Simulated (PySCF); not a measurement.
# C5H5F: core binding energies at several levels of theory, part 2 of 3

PySCF 2.14.0. Atoms count from 0.

**5. X-ray photoelectron lines: PBE, X2C**

What the job is given:

```
{"job": {"kind": "xps", "xc": "PBE"}, "charge": 0, "multiplicity": 1}
C      2.248882    -0.555481     1.171368
C      1.318385    -0.181728     0.492675
C      0.198319     0.252747    -0.302853
F      0.559670     0.883625    -1.455320
C     -1.055273    -0.565704    -0.374494
C     -1.057368     0.753259     0.344549
H      3.077286    -0.886126     1.770776
H     -1.523720    -0.605673    -1.360995
H     -1.098281    -1.489924     0.205804
H     -1.102465     0.767218     1.435667
H     -1.527095     1.602208    -0.158173
```

Method: delta-SCF UKS PBE, pcX-2 on the ionised atom, pcseg-1 elsewhere, spin-free X2C.

Log:

```text
ground state, core basis on atom 0 (C), 140 functions
  cycle   1  E = -292.96655220  |g| = 5.87e-01
  cycle   2  E = -292.88013174  |g| = 8.84e-01
  cycle   3  E = -293.03286153  |g| = 2.10e-01
  cycle   4  E = -293.04152699  |g| = 9.78e-02
  cycle   5  E = -293.04376007  |g| = 2.96e-02
  cycle   6  E = -293.04395421  |g| = 4.93e-03
  cycle   7  E = -293.04395823  |g| = 2.49e-03
  cycle   8  E = -293.04396004  |g| = 2.25e-04
  E(ground) = -293.04410207 Eh
hole in C 1s of atom 0
  cycle   1  E = -281.82789987  |g| = 1.52e+00
  cycle   2  E = -278.29838491  |g| = 2.75e+00
  cycle   3  E = -282.00489598  |g| = 8.42e-01
  cycle   4  E = -282.20285890  |g| = 6.53e-01
  cycle   5  E = -282.32379914  |g| = 3.87e-01
  cycle   6  E = -282.39404543  |g| = 6.71e-02
  cycle   7  E = -282.39637148  |g| = 2.59e-02
  cycle   8  E = -282.39660010  |g| = 1.15e-02
  cycle   9  E = -282.39665216  |g| = 1.52e-03
  cycle  10  E = -282.39665609  |g| = 6.79e-04
  cycle  11  E = -282.39665722  |g| = 2.97e-04
  E(ion) = -282.39683097 Eh   <S^2> = 0.7789   hole on atom = 1.000   binding energy = 289.727 eV
ground state, core basis on atom 1 (C), 140 functions
  cycle   1  E = -293.04499096  |g| = 7.76e-02
  cycle   2  E = -293.04301668  |g| = 9.32e-02
  cycle   3  E = -293.04337996  |g| = 8.44e-02
  cycle   4  E = -293.04518103  |g| = 9.08e-03
  cycle   5  E = -293.04520492  |g| = 9.91e-04
  cycle   6  E = -293.04520505  |g| = 2.54e-04
  E(ground) = -293.04528856 Eh
hole in C 1s of atom 1
  cycle   1  E = -281.82389604  |g| = 1.53e+00
  cycle   2  E = -280.37061400  |g| = 2.29e+00
  cycle   3  E = -282.10598425  |g| = 8.03e-01
  cycle   4  E = -282.26396655  |g| = 4.63e-01
  cycle   5  E = -282.33600603  |g| = 2.72e-01
  cycle   6  E = -282.38080044  |g| = 3.89e-02
  cycle   7  E = -282.38107670  |g| = 2.75e-02
  cycle   8  E = -282.38138339  |g| = 6.81e-03
  cycle   9  E = -282.38141057  |g| = 2.08e-03
  cycle  10  E = -282.38141556  |g| = 1.47e-03
  cycle  11  E = -282.38141873  |g| = 5.57e-04
  cycle  12  E = -282.38141869  |g| = 1.33e-04
  E(ion) = -282.38151721 Eh   <S^2> = 0.7798   hole on atom = 1.000   binding energy = 290.176 eV
ground state, core basis on atom 2 (C), 140 functions
  cycle   1  E = -293.04675666  |g| = 7.85e-02
  cycle   2  E = -293.04632566  |g| = 5.87e-02
  cycle   3  E = -293.04661143  |g| = 4.47e-02
  cycle   4  E = -293.04694664  |g| = 7.88e-03
  cycle   5  E = -293.04695870  |g| = 2.13e-03
  cycle   6  E = -293.04695973  |g| = 5.75e-04
  cycle   7  E = -293.04696148  |g| = 7.78e-05
  E(ground) = -293.04711618 Eh
hole in C 1s of atom 2
  cycle   1  E = -281.72777702  |g| = 1.54e+00
  cycle   2  E = -279.15239546  |g| = 2.80e+00
  cycle   3  E = -281.97593936  |g| = 7.85e-01
  cycle   4  E = -282.05155007  |g| = 6.75e-01
  cycle   5  E = -282.25121676  |g| = 2.55e-01
  cycle   6  E = -282.27910684  |g| = 1.26e-01
  cycle   7  E = -282.28471773  |g| = 2.46e-02
  cycle   8  E = -282.28499441  |g| = 5.61e-03
  cycle   9  E = -282.28500715  |g| = 2.52e-03
  cycle  10  E = -282.28500971  |g| = 5.22e-04
  cycle  11  E = -282.28500982  |g| = 1.05e-04
  E(ion) = -282.28512088 Eh   <S^2> = 0.7618   hole on atom = 1.000   binding energy = 292.849 eV
ground state, core basis on atom 3 (F), 140 functions
  cycle   1  E = -293.09051867  |g| = 1.41e-01
  cycle   2  E = -293.08941137  |g| = 9.92e-02
  cycle   3  E = -293.08957716  |g| = 9.35e-02
  cycle   4  E = -293.09080058  |g| = 1.79e-02
  cycle   5  E = -293.09088329  |g| = 2.11e-03
  cycle   6  E = -293.09088517  |g| = 8.16e-04
  cycle   7  E = -293.09088605  |g| = 1.16e-04
  E(ground) = -293.09132863 Eh
hole in F 1s of atom 3
  cycle   1  E = -266.77088720  |g| = 2.61e+00
  cycle   2  E = -265.67729571  |g| = 2.69e+00
  cycle   3  E = -267.03323465  |g| = 1.11e+00
  cycle   4  E = -267.30529972  |g| = 8.26e-01
  cycle   5  E = -267.61187354  |g| = 3.66e-01
  cycle   6  E = -267.67941464  |g| = 8.26e-02
  cycle   7  E = -267.68227289  |g| = 1.99e-02
  cycle   8  E = -267.68248511  |g| = 5.20e-03
  cycle   9  E = -267.68249769  |g| = 2.26e-03
  cycle  10  E = -267.68250023  |g| = 7.01e-04
  cycle  11  E = -267.68250041  |g| = 1.34e-04
  E(ion) = -267.68297980 Eh   <S^2> = 0.7547   hole on atom = 1.000   binding energy = 691.396 eV
ground state, core basis on atom 4 (C), 140 functions
  cycle   1  E = -293.04110303  |g| = 8.77e-02
  cycle   2  E = -293.03984370  |g| = 1.00e-01
  cycle   3  E = -293.04125862  |g| = 3.96e-02
  cycle   4  E = -293.04142984  |g| = 2.08e-02
  cycle   5  E = -293.04154164  |g| = 1.59e-03
  cycle   6  E = -293.04154202  |g| = 5.15e-04
  cycle   7  E = -293.04154147  |g| = 5.61e-05
  E(ground) = -293.04162599 Eh
hole in C 1s of atom 4
  cycle   1  E = -281.81090979  |g| = 1.53e+00
  cycle   2  E = -280.42467551  |g| = 2.26e+00
  cycle   3  E = -282.19986171  |g| = 6.00e-01
  cycle   4  E = -282.11883372  |g| = 6.92e-01
  cycle   5  E = -282.36015296  |g| = 1.60e-01
  cycle   6  E = -282.37132395  |g| = 6.47e-02
  cycle   7  E = -282.37270800  |g| = 1.75e-02
  cycle   8  E = -282.37284772  |g| = 4.18e-03
  cycle   9  E = -282.37285445  |g| = 1.44e-03
  cycle  10  E = -282.37285563  |g| = 3.82e-04
  E(ion) = -282.37286785 Eh   <S^2> = 0.7614   hole on atom = 1.000   binding energy = 290.312 eV
```

Wall time 18 s (1 thread of Arm Neoverse V1, shared host); peak memory 0.52 GiB.

Binding energies by hole, beside the orbital energy of the ground state; the difference holds orbital relaxation and, for a density functional, its self-interaction error:

| hole | stands for | environment | ΔSCF (eV) | −ε (eV) | ⟨S²⟩ |
| --- | --- | --- | --- | --- | --- |
| C1s on C0 | C0 | terminal alkyne carbon | 289.73 | 269.3 | 0.779 |
| C1s on C1 | C1 | alkyne carbon | 290.18 | 269.4 | 0.780 |
| C1s on C2 | C2 | three-membered-ring carbon bearing a halogen | 292.85 | 272.1 | 0.762 |
| F1s on F3 | F3 | fluorine on an sp3 carbon | 691.40 | 660.6 | 0.755 |
| C1s on C4 | C4, C5 | three-membered-ring carbon | 290.31 | 269.7 | 0.761 |

Each hole run stands for the others of its class of like atoms.

**6. Core-electron binding energies: HF, X2C**

Same as in step 5 but for these lines:

```diff
@@ -1,2 +1,2 @@
-{"job": {"kind": "xps", "xc": "PBE"}, "charge": 0, "multiplicity": 1}
+{"job": {"kind": "xps", "xc": "HF"}, "charge": 0, "multiplicity": 1}
 C      2.248882    -0.555481     1.171368
```

Level: delta-SCF UKS HF, pcX-2 on the ionised atom, pcseg-1 elsewhere, spin-free X2C.

Log:

```text
ground state, core basis on atom 0 (C), 140 functions
  cycle   1  E = -291.56339448  |g| = 6.23e-01
  cycle   2  E = -291.64623144  |g| = 3.58e-01
  cycle   3  E = -291.67106163  |g| = 8.36e-02
  cycle   4  E = -291.67297562  |g| = 3.05e-02
  cycle   5  E = -291.67321070  |g| = 5.95e-03
  cycle   6  E = -291.67322150  |g| = 1.85e-03
  cycle   7  E = -291.67322295  |g| = 6.30e-04
  cycle   8  E = -291.67322322  |g| = 2.05e-04
  E(ground) = -291.67322322 Eh
hole in C 1s of atom 0
  cycle   1  E = -280.42353257  |g| = 1.49e+00
  cycle   2  E = -280.67637724  |g| = 9.48e-01
  cycle   3  E = -280.97187617  |g| = 2.03e-01
  cycle   4  E = -280.98965450  |g| = 5.72e-02
  cycle   5  E = -280.99201196  |g| = 2.74e-02
  cycle   6  E = -280.99373656  |g| = 2.45e-02
  cycle   7  E = -280.99620369  |g| = 2.14e-02
  cycle   8  E = -281.00069337  |g| = 1.48e-02
  cycle   9  E = -281.00205810  |g| = 5.32e-03
  cycle  10  E = -281.00205405  |g| = 3.13e-03
  cycle  11  E = -281.00208211  |g| = 9.61e-04
  cycle  12  E = -281.00208272  |g| = 7.75e-04
  cycle  13  E = -281.00208492  |g| = 2.41e-04
  E(ion) = -281.00208492 Eh   <S^2> = 1.1431   hole on atom = 1.000   binding energy = 290.376 eV
ground state, core basis on atom 1 (C), 140 functions
  cycle   1  E = -291.67536576  |g| = 2.82e-02
  cycle   2  E = -291.67545315  |g| = 9.66e-03
  cycle   3  E = -291.67546952  |g| = 5.95e-03
  cycle   4  E = -291.67547770  |g| = 3.88e-04
  E(ground) = -291.67547770 Eh
hole in C 1s of atom 1
  cycle   1  E = -280.42160190  |g| = 1.50e+00
  cycle   2  E = -280.63482166  |g| = 9.84e-01
  cycle   3  E = -280.95473196  |g| = 2.28e-01
  cycle   4  E = -280.97648597  |g| = 5.53e-02
  cycle   5  E = -280.97885037  |g| = 2.84e-02
  cycle   6  E = -280.98064352  |g| = 2.64e-02
  cycle   7  E = -280.98373709  |g| = 2.43e-02
  cycle   8  E = -280.98985424  |g| = 1.86e-02
  cycle   9  E = -280.99238130  |g| = 1.06e-02
  cycle  10  E = -280.99209691  |g| = 9.47e-03
  cycle  11  E = -280.99253875  |g| = 1.64e-03
  cycle  12  E = -280.99254327  |g| = 8.61e-04
  cycle  13  E = -280.99254600  |g| = 4.30e-04
  E(ion) = -280.99254600 Eh   <S^2> = 1.2569   hole on atom = 1.000   binding energy = 290.697 eV
ground state, core basis on atom 2 (C), 140 functions
  cycle   1  E = -291.67925822  |g| = 3.75e-02
  cycle   2  E = -291.67946197  |g| = 8.81e-03
  cycle   3  E = -291.67947832  |g| = 4.36e-03
  cycle   4  E = -291.67948249  |g| = 9.32e-04
  cycle   5  E = -291.67948276  |g| = 3.89e-04
  E(ground) = -291.67948276 Eh
hole in C 1s of atom 2
  cycle   1  E = -280.32514523  |g| = 1.50e+00
  cycle   2  E = -280.58408246  |g| = 9.37e-01
  cycle   3  E = -280.86737195  |g| = 1.90e-01
  cycle   4  E = -280.88158247  |g| = 6.22e-02
  cycle   5  E = -280.88360957  |g| = 2.12e-02
  cycle   6  E = -280.88420089  |g| = 1.34e-02
  cycle   7  E = -280.88458974  |g| = 8.75e-03
  cycle   8  E = -280.88483030  |g| = 4.56e-03
  cycle   9  E = -280.88490498  |g| = 3.29e-03
  cycle  10  E = -280.88494884  |g| = 2.92e-03
  cycle  11  E = -280.88501245  |g| = 2.59e-03
  cycle  12  E = -280.88509100  |g| = 2.25e-03
  cycle  13  E = -280.88519287  |g| = 1.67e-03
  cycle  14  E = -280.88526304  |g| = 8.17e-04
  cycle  15  E = -280.88527361  |g| = 3.70e-04
  E(ion) = -280.88527361 Eh   <S^2> = 0.8489   hole on atom = 1.000   binding energy = 293.725 eV
ground state, core basis on atom 3 (F), 140 functions
  cycle   1  E = -291.72442109  |g| = 4.07e-02
  cycle   2  E = -291.72453647  |g| = 1.10e-02
  cycle   3  E = -291.72455312  |g| = 6.03e-03
  cycle   4  E = -291.72455930  |g| = 8.80e-04
  cycle   5  E = -291.72455959  |g| = 5.15e-04
  cycle   6  E = -291.72455968  |g| = 1.07e-04
  E(ground) = -291.72455968 Eh
hole in F 1s of atom 3
  cycle   1  E = -265.40584828  |g| = 2.56e+00
  cycle   2  E = -266.06770716  |g| = 1.18e+00
  cycle   3  E = -266.30287275  |g| = 9.12e-02
  cycle   4  E = -266.30520723  |g| = 3.12e-02
  cycle   5  E = -266.30565264  |g| = 1.45e-02
  cycle   6  E = -266.30580548  |g| = 4.96e-03
  cycle   7  E = -266.30583111  |g| = 1.85e-03
  cycle   8  E = -266.30583708  |g| = 9.53e-04
  cycle   9  E = -266.30584017  |g| = 6.64e-04
  cycle  10  E = -266.30584207  |g| = 5.56e-04
  cycle  11  E = -266.30584409  |g| = 4.74e-04
  E(ion) = -266.30584409 Eh   <S^2> = 0.7623   hole on atom = 1.000   binding energy = 691.678 eV
ground state, core basis on atom 4 (C), 140 functions
  cycle   1  E = -291.67143338  |g| = 5.78e-02
  cycle   2  E = -291.67176802  |g| = 3.34e-02
  cycle   3  E = -291.67193758  |g| = 3.48e-03
  cycle   4  E = -291.67194039  |g| = 1.19e-03
  cycle   5  E = -291.67194076  |g| = 3.30e-04
  E(ground) = -291.67194076 Eh
hole in C 1s of atom 4
  cycle   1  E = -280.41421275  |g| = 1.50e+00
  cycle   2  E = -280.75077779  |g| = 8.16e-01
  cycle   3  E = -280.96930539  |g| = 1.16e-01
  cycle   4  E = -280.97506594  |g| = 3.07e-02
  cycle   5  E = -280.97571510  |g| = 1.81e-02
  cycle   6  E = -280.97618694  |g| = 1.08e-02
  cycle   7  E = -280.97645749  |g| = 5.48e-03
  cycle   8  E = -280.97652577  |g| = 2.32e-03
  cycle   9  E = -280.97653973  |g| = 1.34e-03
  cycle  10  E = -280.97654507  |g| = 1.13e-03
  cycle  11  E = -280.97655127  |g| = 1.02e-03
  cycle  12  E = -280.97656013  |g| = 9.01e-04
  cycle  13  E = -280.97657264  |g| = 7.45e-04
  cycle  14  E = -280.97658370  |g| = 5.73e-04
  cycle  15  E = -280.97659107  |g| = 4.13e-04
  E(ion) = -280.97659107 Eh   <S^2> = 0.7983   hole on atom = 1.000   binding energy = 291.035 eV
```

Wall time 21 s (1 thread of Arm Neoverse V1, shared host); peak memory 0.52 GiB.

Binding energies by hole, beside the orbital energy of the ground state; the difference holds orbital relaxation and, for a density functional, its self-interaction error:

| hole | stands for | environment | ΔSCF (eV) | −ε (eV) | ⟨S²⟩ |
| --- | --- | --- | --- | --- | --- |
| C1s on C0 | C0 | terminal alkyne carbon | 290.38 (doubtful) | 306.1 | 1.143 |
| C1s on C1 | C1 | alkyne carbon | 290.70 (doubtful) | 306.2 | 1.257 |
| C1s on C2 | C2 | three-membered-ring carbon bearing a halogen | 293.73 | 309.0 | 0.849 |
| F1s on F3 | F3 | fluorine on an sp3 carbon | 691.68 | 716.2 | 0.762 |
| C1s on C4 | C4, C5 | three-membered-ring carbon | 291.04 | 306.3 | 0.798 |

Each hole run stands for the others of its class of like atoms.

Doubtful: the ion did not converge, its hole moved, or its ⟨S²⟩ is well above 0.75.

**7. Core holes by ΔSCF: SCAN, X2C**

Same as in step 6 but for these lines:

```diff
@@ -1,2 +1,2 @@
-{"job": {"kind": "xps", "xc": "HF"}, "charge": 0, "multiplicity": 1}
+{"job": {"kind": "xps", "basis": "pcX-1"}, "charge": 0, "multiplicity": 1}
 C      2.248882    -0.555481     1.171368
```

With the program's defaults for keys left out, this is: delta-SCF UKS SCAN, pcX-1 on the ionised atom, pcseg-1 elsewhere, spin-free X2C.

Log:

```text
ground state, core basis on atom 0 (C), 119 functions
  cycle   1  E = -293.17406257  |g| = 5.57e-01
  cycle   2  E = -293.13584537  |g| = 7.35e-01
  cycle   3  E = -293.23715970  |g| = 1.37e-01
  cycle   4  E = -293.24024704  |g| = 6.28e-02
  cycle   5  E = -293.24101845  |g| = 3.29e-02
  cycle   6  E = -293.24128251  |g| = 5.14e-03
  cycle   7  E = -293.24128618  |g| = 2.11e-03
  cycle   8  E = -293.24128843  |g| = 2.81e-04
  E(ground) = -293.24769964 Eh
hole in C 1s of atom 0
  cycle   1  E = -281.99008514  |g| = 1.50e+00
  cycle   2  E = -279.76861129  |g| = 2.37e+00
  cycle   3  E = -282.32396622  |g| = 6.45e-01
  cycle   4  E = -282.49088916  |g| = 3.77e-01
  cycle   5  E = -282.53331997  |g| = 2.46e-01
  cycle   6  E = -282.56044195  |g| = 4.07e-02
  cycle   7  E = -282.56149718  |g| = 1.75e-02
  cycle   8  E = -282.56174870  |g| = 1.14e-02
  cycle   9  E = -282.56198099  |g| = 6.09e-03
  cycle  10  E = -282.56209619  |g| = 2.43e-03
  cycle  11  E = -282.56210600  |g| = 1.44e-03
  cycle  12  E = -282.56210717  |g| = 7.77e-04
  cycle  13  E = -282.56210807  |g| = 1.27e-04
  E(ion) = -282.56766586 Eh   <S^2> = 0.8358   hole on atom = 1.000   binding energy = 290.619 eV
ground state, core basis on atom 1 (C), 119 functions
  cycle   1  E = -293.23976869  |g| = 6.31e-02
  cycle   2  E = -293.23272161  |g| = 1.75e-01
  cycle   3  E = -293.24069464  |g| = 9.75e-03
  cycle   4  E = -293.24071472  |g| = 4.67e-03
  cycle   5  E = -293.24071878  |g| = 1.06e-03
  cycle   6  E = -293.24072009  |g| = 3.79e-04
  E(ground) = -293.24738029 Eh
hole in C 1s of atom 1
  cycle   1  E = -281.98279705  |g| = 1.51e+00
  cycle   2  E = -280.94679080  |g| = 2.01e+00
  cycle   3  E = -282.24796076  |g| = 8.15e-01
  cycle   4  E = -282.46557007  |g| = 3.63e-01
  cycle   5  E = -282.52565478  |g| = 1.72e-01
  cycle   6  E = -282.54391567  |g| = 3.16e-02
  cycle   7  E = -282.54456544  |g| = 1.67e-02
  cycle   8  E = -282.54485779  |g| = 1.02e-02
  cycle   9  E = -282.54510121  |g| = 6.89e-03
  cycle  10  E = -282.54527287  |g| = 4.33e-03
  cycle  11  E = -282.54530528  |g| = 2.01e-03
  cycle  12  E = -282.54530936  |g| = 6.03e-04
  cycle  13  E = -282.54531006  |g| = 3.03e-04
  E(ion) = -282.55086432 Eh   <S^2> = 0.8525   hole on atom = 1.000   binding energy = 291.067 eV
ground state, core basis on atom 2 (C), 119 functions
  cycle   1  E = -293.23942815  |g| = 4.66e-02
  cycle   2  E = -293.23764627  |g| = 9.41e-02
  cycle   3  E = -293.23974372  |g| = 2.44e-02
  cycle   4  E = -293.23988659  |g| = 6.18e-03
  cycle   5  E = -293.23989490  |g| = 2.29e-03
  cycle   6  E = -293.23989570  |g| = 3.57e-04
  E(ground) = -293.24498022 Eh
hole in C 1s of atom 2
  cycle   1  E = -281.88230919  |g| = 1.52e+00
  cycle   2  E = -280.07791202  |g| = 2.42e+00
  cycle   3  E = -282.19897214  |g| = 6.91e-01
  cycle   4  E = -282.27390615  |g| = 5.57e-01
  cycle   5  E = -282.42838566  |g| = 1.66e-01
  cycle   6  E = -282.44088637  |g| = 7.67e-02
  cycle   7  E = -282.44299841  |g| = 1.75e-02
  cycle   8  E = -282.44313444  |g| = 5.15e-03
  cycle   9  E = -282.44316167  |g| = 3.10e-03
  cycle  10  E = -282.44317352  |g| = 1.86e-03
  cycle  11  E = -282.44318042  |g| = 1.02e-03
  cycle  12  E = -282.44318619  |g| = 7.37e-04
  cycle  13  E = -282.44318957  |g| = 5.22e-04
  cycle  14  E = -282.44319307  |g| = 2.72e-04
  E(ion) = -282.44873621 Eh   <S^2> = 0.7763   hole on atom = 1.000   binding energy = 293.781 eV
ground state, core basis on atom 3 (F), 119 functions
  cycle   1  E = -293.23573050  |g| = 3.89e-02
  cycle   2  E = -293.23554660  |g| = 3.98e-02
  cycle   3  E = -293.23581820  |g| = 1.80e-02
  cycle   4  E = -293.23584077  |g| = 1.31e-02
  cycle   5  E = -293.23588681  |g| = 1.99e-03
  cycle   6  E = -293.23588595  |g| = 4.02e-04
  E(ground) = -293.24377560 Eh
hole in F 1s of atom 3
  cycle   1  E = -266.89303752  |g| = 2.57e+00
  cycle   2  E = -266.25224104  |g| = 2.35e+00
  cycle   3  E = -267.32216459  |g| = 9.23e-01
  cycle   4  E = -267.51395296  |g| = 6.83e-01
  cycle   5  E = -267.74756677  |g| = 2.27e-01
  cycle   6  E = -267.77449478  |g| = 5.64e-02
  cycle   7  E = -267.77591860  |g| = 1.02e-02
  cycle   8  E = -267.77597377  |g| = 4.41e-03
  cycle   9  E = -267.77598647  |g| = 1.59e-03
  cycle  10  E = -267.77598824  |g| = 9.63e-04
  cycle  11  E = -267.77599000  |g| = 6.03e-04
  cycle  12  E = -267.77599167  |g| = 4.08e-04
  E(ion) = -267.78885620 Eh   <S^2> = 0.7574   hole on atom = 1.000   binding energy = 692.664 eV
ground state, core basis on atom 4 (C), 119 functions
  cycle   1  E = -293.23886827  |g| = 3.92e-02
  cycle   2  E = -293.23857584  |g| = 5.29e-02
  cycle   3  E = -293.23913024  |g| = 5.88e-03
  cycle   4  E = -293.23913010  |g| = 5.98e-03
  cycle   5  E = -293.23913762  |g| = 2.03e-03
  cycle   6  E = -293.23914003  |g| = 4.08e-04
  E(ground) = -293.24515636 Eh
hole in C 1s of atom 4
  cycle   1  E = -281.97341031  |g| = 1.51e+00
  cycle   2  E = -281.05220889  |g| = 1.95e+00
  cycle   3  E = -282.40568746  |g| = 5.34e-01
  cycle   4  E = -282.38501539  |g| = 5.39e-01
  cycle   5  E = -282.53311663  |g| = 1.18e-01
  cycle   6  E = -282.53911552  |g| = 5.20e-02
  cycle   7  E = -282.54006371  |g| = 1.20e-02
  cycle   8  E = -282.54013371  |g| = 3.73e-03
  cycle   9  E = -282.54014589  |g| = 1.81e-03
  cycle  10  E = -282.54014929  |g| = 1.07e-03
  cycle  11  E = -282.54015053  |g| = 5.51e-04
  cycle  12  E = -282.54015131  |g| = 3.48e-04
  E(ion) = -282.54549271 Eh   <S^2> = 0.7702   hole on atom = 1.000   binding energy = 291.153 eV
```

Run time: 26 s. Hardware: 1 thread of Arm Neoverse V1, shared host; peak memory 0.52 GiB.

Binding energies by hole, beside the orbital energy of the ground state; the difference holds orbital relaxation and, for a density functional, its self-interaction error:

| hole | stands for | environment | ΔSCF (eV) | −ε (eV) | ⟨S²⟩ |
| --- | --- | --- | --- | --- | --- |
| C1s on C0 | C0 | terminal alkyne carbon | 290.62 | 273.8 | 0.836 |
| C1s on C1 | C1 | alkyne carbon | 291.07 (doubtful) | 274.0 | 0.852 |
| C1s on C2 | C2 | three-membered-ring carbon bearing a halogen | 293.78 | 276.7 | 0.776 |
| F1s on F3 | F3 | fluorine on an sp3 carbon | 692.66 | 666.3 | 0.757 |
| C1s on C4 | C4, C5 | three-membered-ring carbon | 291.15 | 274.2 | 0.770 |

Each hole run stands for the others of its class of like atoms.

Doubtful: the ion did not converge, its hole moved, or its ⟨S²⟩ is well above 0.75.

(Part 2 of 3 ends here.)
